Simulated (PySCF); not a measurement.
Gas-phase reaction: 2 HCN + 4 C4H10 (n-butane) = 2 (CH3)3N + 3 C4H8 (1-butene)

Method: PySCF energies (xtb for GFN2) plus ideal-gas RRHO corrections (1 bar). † marks an energy on the PBE0/def2-TZVP geometry and frequencies; other levels use their own. CCSD(T) freezes the core. All species are closed-shell singlets. CCSD(T) isn't extrapolated to the basis-set limit.

| level | ΔH°(298 K), kJ |
|---|---|
| CCSD(T)/def2-SVP† | 230 |
| GFN2-xTB | [?] |
| M06-2X/def2-TZVP† | 170 |
| PBE/def2-SVP | [?] |
| PBE/def2-TZVP† | 160 |
| PBE0/def2-SVP† | [?] |

**Question.** Some entries are withheld; supply them.

**Answer.** 
- GFN2-xTB, ΔH°(298 K), kJ: 4
- PBE/def2-SVP, ΔH°(298 K), kJ: 140
- PBE0/def2-SVP†, ΔH°(298 K), kJ: 145
